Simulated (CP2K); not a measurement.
# UPBE/DZVP-MOLOPT-SR-GTH (core potential) run of CH4BO (SMILES [BH]OC)

What is the vertical ionisation energy of CH4BO at UPBE/DZVP-MOLOPT-SR-GTH (core potential)? 

The calculation is run with CP2K 2026.2.

## (1) Starting point

The species is CH4BO (7 atoms), meant as a doublet with charge 0. SMILES: `[BH]OC`. Geometry: relaxed at PBE0-D4/def2-TZVP. This is one conformer, not always the lowest.

Bond lengths: B1–O2 1.320 Å, O2–C3 1.426 Å, B1–H4 1.207 Å, C3–H5 1.093 Å, C3–H6 1.090 Å, C3–H7 1.090 Å. Angles: B1–O2–C3 124.1°, O2–B1–H4 124.7°, O2–C3–H5 110.9°, O2–C3–H6 108.4°, O2–C3–H7 108.4°, H5–C3–H6 109.9°, H5–C3–H7 109.9°, H6–C3–H7 109.2°.

## (2) The energy at UPBE/DZVP-MOLOPT-SR-GTH (core potential)

calc.inp

```
&GLOBAL
   PROJECT_NAME calc
   RUN_TYPE ENERGY
   PRINT_LEVEL MEDIUM
&END GLOBAL

&FORCE_EVAL
   METHOD Quickstep
   &DFT
      BASIS_SET_FILE_NAME BASIS_MOLOPT
      POTENTIAL_FILE_NAME GTH_POTENTIALS
      MULTIPLICITY 2
      SPIN_POLARIZED T
      &QS
         METHOD GPW
         EPS_DEFAULT 1.0E-10
      &END QS
      &MGRID
         CUTOFF 400
         REL_CUTOFF 50
         NGRIDS 4
      &END MGRID
      &POISSON
         PERIODIC NONE
         POISSON_SOLVER MULTIPOLE
      &END POISSON
      &SCF
         SCF_GUESS ATOMIC
         EPS_SCF 1.0E-06
         MAX_SCF 30
         &OT
            MINIMIZER DIIS
            PRECONDITIONER FULL_ALL
         &END OT
         &OUTER_SCF
            EPS_SCF 1.0E-06
            MAX_SCF 8
         &END OUTER_SCF
      &END SCF
      &XC
         &XC_FUNCTIONAL PBE
         &END XC_FUNCTIONAL
      &END XC
      &PRINT
         &MOMENTS
            PERIODIC F
            REFERENCE COM
            MAX_MOMENT 1
         &END MOMENTS
         &MO_CUBES
            NLUMO 3
            NHOMO -1
            WRITE_CUBE F
         &END MO_CUBES
         &HIRSHFELD OFF
         &END HIRSHFELD
      &END PRINT
   &END DFT
   &SUBSYS
      &CELL
         ABC 10.3 9.1 9.3
         PERIODIC NONE
      &END CELL
      &COORD
         UNIT bohr
         B     -2.4936826    -1.9382921    -0.3267336
         O     -0.5147614    -1.3362253     1.0667504
         C      1.2135821     0.6398613     0.4609042
         H     -3.0774190    -0.8961081    -2.2706949
         H      0.6761440     1.5760316    -1.2993757
         H      1.2150939     2.0017869     2.0074561
         H      3.0970721    -0.1753666     0.2751441
      &END COORD
      &TOPOLOGY
         &CENTER_COORDINATES
         &END CENTER_COORDINATES
      &END TOPOLOGY
      &KIND B
         BASIS_SET DZVP-MOLOPT-SR-GTH-q3
         POTENTIAL GTH-PBE-q3
      &END KIND
      &KIND O
         BASIS_SET DZVP-MOLOPT-SR-GTH-q6
         POTENTIAL GTH-PBE-q6
      &END KIND
      &KIND C
         BASIS_SET DZVP-MOLOPT-SR-GTH-q4
         POTENTIAL GTH-PBE-q4
      &END KIND
      &KIND H
         BASIS_SET DZVP-MOLOPT-SR-GTH-q1
         POTENTIAL GTH-PBE-q1
      &END KIND
   &END SUBSYS
&END FORCE_EVAL
```

Run with:

```console
$ OMP_NUM_THREADS=1 cp2k.psmp -i calc.inp > calc.out 2>&1
```

The program printed:

```text
CP2K| version string:                                       CP2K version 2026.2
[...]
 GLOBAL| Method name                                                        CP2K
[...]
 GLOBAL| Run type                                                         ENERGY
[...]
 DFT| Spin unrestricted (spin-polarized) Kohn-Sham calculation               UKS
 DFT| Multiplicity                                                             2
[...]
 DFT| Charge                                                                   0
[...]
 FUNCTIONAL| PBE:
 QS| Method:                                                                 GPW
[...]
 QS| Density cutoff [a.u.]:                                                200.0
[...]
 QS| Relative density cutoff [a.u.]:                                        25.0
[...]
                             - Atoms:                                          7
[...]
                             - Spherical basis functions:                     59
[...]
 Number of electrons:                                                          9
[...]
     1 OT DIIS     0.15E+00    1.5     0.10626071       -25.0805717432 -2.51E+01
[...]
    23 OT DIIS     0.15E+00    1.6     0.00000066       -26.8460813086 -2.66E-10
  *** SCF run converged in    23 steps ***
[...]
  Overlap energy of the core charge distribution:               0.00000405362464
  Self energy of the core charge distribution:                -66.56254982493667
  Core Hamiltonian energy:                                     20.12640109801318
  Hartree energy:                                              27.30951630274446
  Exchange-correlation energy:                                 -7.71945293803896
  Total energy:                                               -26.84608130859336
[...]
                     Mulliken Population Analysis
 #  Atom  Element  Kind  Atomic population (alpha,beta) Net charge  Spin moment
       1     B        1         2.034251     1.106125    -0.140376     0.928126
       2     O        2         3.003768     3.043754    -0.047521    -0.039986
       3     C        3         2.097291     2.045511    -0.142802     0.051781
       4     H        4         0.496895     0.434710     0.068395     0.062185
       5     H        4         0.457846     0.458254     0.083899    -0.000408
       6     H        4         0.454974     0.455820     0.089206    -0.000846
       7     H        4         0.454975     0.455826     0.089199    -0.000852
 # Total charge and spin        9.000000     8.000000    -0.000000     1.000000
[...]
  Dipole moment [Debye]
    X=  0.1467913E+01 Y=  0.1655937E+01 Z= -0.4812040E+00  Total=      2.2646088
[...]
 HOMO - LUMO gap [eV] :    6.626503
 ENERGY| Total FORCE_EVAL ( QS ) energy [hartree]            -26.846081308593355
[...]
```

It took 39 s on 1 thread of Arm Neoverse V2, shared host; peak memory 0.95 GiB.

## (3) The singlet cation

molecule.inp

```
&GLOBAL
    PROJECT_NAME molecule
    RUN_TYPE ENERGY
    PRINT_LEVEL MEDIUM
&END GLOBAL
&FORCE_EVAL
    METHOD QUICKSTEP
    &DFT
        BASIS_SET_FILE_NAME BASIS_MOLOPT
        POTENTIAL_FILE_NAME GTH_POTENTIALS
        CHARGE 1
        ! Quickstep
        &QS
            METHOD GPW
            EPS_DEFAULT 1.0E-10
        &END QS
        &MGRID
            CUTOFF 400
            REL_CUTOFF 50
            NGRIDS 4
        &END MGRID
        &POISSON
            PERIODIC NONE
            POISSON_SOLVER MULTIPOLE
        &END POISSON
        &SCF
            SCF_GUESS ATOMIC
            EPS_SCF 1.0E-06
            MAX_SCF 100
            ADDED_MOS 5
            &DIAGONALIZATION
                ALGORITHM STANDARD
            &END DIAGONALIZATION
            &MIXING
                METHOD BROYDEN_MIXING
                ALPHA 0.3
                NBUFFER 8
            &END MIXING
        &END SCF
        &XC
            &XC_FUNCTIONAL PBE
            &END XC_FUNCTIONAL
        &END XC
        &PRINT
            &MOMENTS
                PERIODIC F
                REFERENCE COM
                MAX_MOMENT 1
            &END MOMENTS
            &MO ON
                ENERGIES T
                OCCUPATION_NUMBERS T
                NDIGITS 6
                &EACH
                    QS_SCF 0
                &END EACH
                ADD_LAST NUMERIC
            &END MO
            &HIRSHFELD OFF
            &END HIRSHFELD
        &END PRINT
    &END DFT
    ! atoms, cell and kinds
    &SUBSYS
        &CELL
            ABC 10.3 9.1 9.3
            PERIODIC NONE
        &END CELL
        &COORD
            SCALED T
            B    0.37137864   0.38543956   0.48889785
            O    0.47304854   0.42045055   0.56818817
            C    0.56184466   0.53536264   0.53371505
            H    0.34138835   0.44604396   0.37828495
            H    0.53423301   0.58980220   0.43355376
            H    0.56192233   0.61456044   0.62171505
            H    0.65861165   0.48795604   0.52314516
        &END COORD
        &KIND B
            BASIS_SET DZVP-MOLOPT-SR-GTH-q3
            POTENTIAL GTH-PBE-q3
        &END KIND
        &KIND O
            BASIS_SET DZVP-MOLOPT-SR-GTH-q6
            POTENTIAL GTH-PBE-q6
        &END KIND
        &KIND C
            BASIS_SET DZVP-MOLOPT-SR-GTH-q4
            POTENTIAL GTH-PBE-q4
        &END KIND
        &KIND H
            BASIS_SET DZVP-MOLOPT-SR-GTH-q1
            POTENTIAL GTH-PBE-q1
        &END KIND
    &END SUBSYS
&END FORCE_EVAL
```

Run with:

```console
$ OMP_NUM_THREADS=1 cp2k.psmp -i molecule.inp -o molecule.out
```

The program printed:

```text
CP2K| version string:                                       CP2K version 2026.2
[...]
 GLOBAL| Method name                                                        CP2K
[...]
 GLOBAL| Run type                                                         ENERGY
[...]
 DFT| Spin restricted Kohn-Sham (RKS) calculation                            RKS
 DFT| Multiplicity                                                             1
[...]
 DFT| Charge                                                                   1
[...]
 FUNCTIONAL| PBE:
 QS| Method:                                                                 GPW
[...]
 QS| Density cutoff [a.u.]:                                                200.0
[...]
 QS| Relative density cutoff [a.u.]:                                        25.0
[...]
                             - Atoms:                                          7
[...]
                             - Spherical basis functions:                     59
[...]
 Number of electrons:                                                         16
[...]
     1 NoMix/Diag. 0.30E+00    0.9     1.12217623       -25.5643777937 -2.56E+01
[...]
    20 Broy./Diag. 0.30E+00    1.1     0.00000048       -26.5482357781 -7.08E-06
  *** SCF run converged in    20 steps ***
[...]
  Overlap energy of the core charge distribution:               0.00000405362641
  Self energy of the core charge distribution:                -66.56254982493667
  Core Hamiltonian energy:                                     19.65406204885815
  Hartree energy:                                              27.73903560727376
  Exchange-correlation energy:                                 -7.37878766287710
  Total energy:                                               -26.54823577805545
[...]
                     Mulliken Population Analysis
 #  Atom  Element  Kind  Atomic population                           Net charge
       1     B        1          2.480537                              0.519463
       2     O        2          5.954631                              0.045369
       3     C        3          4.045116                             -0.045116
       4     H        4          0.862198                              0.137802
       5     H        4          0.897001                              0.102999
       6     H        4          0.880266                              0.119734
       7     H        4          0.880251                              0.119749
 # Total charge                             16.000000                  1.000000
[...]
  Dipole moment [Debye]
    X= -0.2282582E+01 Y= -0.5761726E+00 Z= -0.1756644E+01  Total=      2.9373378
 ENERGY| Total FORCE_EVAL ( QS ) energy [hartree]            -26.548235778055446
[...]
```

It took 22 s on 1 thread of Arm Neoverse V2, shared host; peak memory 1.3 GiB.

## (4) What came out

Level: UPBE/DZVP-MOLOPT-SR-GTH (core potential).

| quantity | value |
| --- | --- |
| doublet CH4BO: total energy | -26.84608 Eh |
| doublet CH4BO: dipole moment | 2.26 D |
| doublet CH4BO: HOMO energy (highest over α and β) | -4.17 eV |
| doublet CH4BO: LUMO energy (lowest over α and β) | -1.36 eV |
| doublet CH4BO: ⟨S²⟩ | 0.753 |
| singlet cation: total energy | -26.54824 Eh |
| singlet cation: HOMO energy | -14.85 eV |
| singlet cation: LUMO energy | -11.56 eV |
| singlet cation: HOMO–LUMO gap | 3.29 eV |
| vertical ionisation energy (to the singlet cation) | 8.105 eV |

Removing an electron at fixed nuclei costs 8.10 eV (187 kcal/mol). Only the singlet of the ionised species was computed; a triplet could lie lower.
